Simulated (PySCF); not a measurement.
**CH2F (SMILES [CH2]F): UPBE0/STO-6G**

What is the vertical doublet–quartet gap of CH2F at UPBE0/STO-6G? The job is set up through a Python script.

The results are computed with PySCF 2.14.0.

9 further runs of the same task are left out: 9 set aside as unsound or not needed.

**1. The molecule**

The species is CH2F (4 atoms), meant as a doublet with charge 0. As SMILES, `[CH2]F`. Geometry: relaxed at PBE0-D4/def2-TZVP.

Bond lengths: C1–F2 1.331 Å, C1–H3 1.082 Å, C1–H4 1.082 Å. Angles: F2–C1–H3 115.1°, F2–C1–H4 115.1°, H3–C1–H4 124.6°.

**2. The energy at UPBE0/STO-6G**

The input, input.py:

```python
from pyscf import gto, dft

molecule = gto.M(
    atom='C -0.030100 -0.057600 -0.131100; F 0.950000 0.694000 0.364600; H -0.946900 0.472300 -0.352500; H 0.027000 -1.108700 0.119000',
    max_memory=1860,
    basis='sto-6g',
    verbose=3,
    spin=1,
)

myscf = dft.UKS(molecule, xc='pbe0')
myscf.conv_tol = 1e-10
myscf.grids.level = 5
myscf.kernel()
if not myscf.converged:
    myscf = myscf.newton().run(myscf.mo_coeff, myscf.mo_occ)

e_tot = myscf.e_tot
print('E(%s) = %.9f' % ('PBE0', e_tot))
```

Run with:

```
$ OMP_NUM_THREADS=1 python input.py
```

What it wrote:

```text
converged SCF energy = -138.322681464412  <S^2> = 0.75261175  2S+1 = 2.0026101
E(PBE0) = -138.322681464
```

Run time: 4.2 s. Hardware: 1 thread of AMD EPYC 7B13 (Zen 3), shared host; peak memory 0.17 GiB.

**3. The quartet, same level**

The input, input.py:

```python
from pyscf import gto, dft

mol = gto.M(
    atom='''
C     -0.056881    -0.108848    -0.247743
F      1.795240     1.311470     0.688994
H     -1.789382     0.892518    -0.666128
H      0.051023    -2.095139     0.224877
''',
    max_memory=1860,
    basis='sto-6g',
    spin=3,
    unit='bohr',
    verbose=3,
)

mf = dft.UKS(mol, xc='pbe0')
mf.grids.level = 5
mf.conv_tol = 1e-10
mf.kernel()
if not mf.converged:
    mf = mf.newton().run(mf.mo_coeff, mf.mo_occ)

e_final = mf.e_tot
print('Final energy', e_final)
```

Run with:

```
$ OMP_NUM_THREADS=1 python input.py
```

What it wrote:

```text
WARN: HOMO 0.257331266744211 >= LUMO -0.350009647606946

WARN: HOMO 0.309480675911479 >= LUMO 1.85676981759864e-05

WARN: HOMO 0.251085388199706 >= LUMO -0.0982017744932295

WARN: HOMO 0.225376787932185 >= LUMO -0.0955421576425636

WARN: HOMO 0.225937575574276 >= LUMO -0.0944765268500484

WARN: HOMO 0.224238602793755 >= LUMO -0.0943253291599875

WARN: HOMO 0.224612704570135 >= LUMO -0.0942972551969881

WARN: HOMO 0.224557418378872 >= LUMO -0.0942023644410928

WARN: HOMO 0.224571138690643 >= LUMO -0.0942073657649402

WARN: HOMO 0.224568087200841 >= LUMO -0.0942020303482478

WARN: HOMO 0.22456821741205 >= LUMO -0.0942021701456475

WARN: HOMO 0.224568216109726 >= LUMO -0.094202207129107

converged SCF energy = -137.866854582604  <S^2> = 3.7509528  2S+1 = 4.0004764
Final energy -137.86685458260402
```

Wall time 4.8 s (1 thread of AMD EPYC 7B13 (Zen 3), shared host); peak memory 0.17 GiB.

**4. Summary of results**

At UPBE0/STO-6G:

```
                                        quantity          value
                           doublet: total energy  -138.32268 Eh
                          doublet: dipole moment         0.54 D
     doublet: HOMO energy (highest over α and β)       -3.38 eV
      doublet: LUMO energy (lowest over α and β)        2.47 eV
                                   doublet: ⟨S²⟩          0.753
                           quartet: total energy  -137.86685 Eh
                          quartet: dipole moment         0.91 D
                                   quartet: ⟨S²⟩          3.751
vertical energy of the quartet above the doublet      12.404 eV
```

**Reading.** At this shape the quartet lies 12.40 eV (1197 kJ/mol) above the doublet. In a minimal basis such a difference can be off by several eV, whatever the method. Mulliken charges (doublet) run from -0.09 on C1 to +0.08 on H3; they depend strongly on the basis. Mulliken charges (quartet) run from -0.32 on C1 to +0.21 on F2; they depend strongly on the basis.
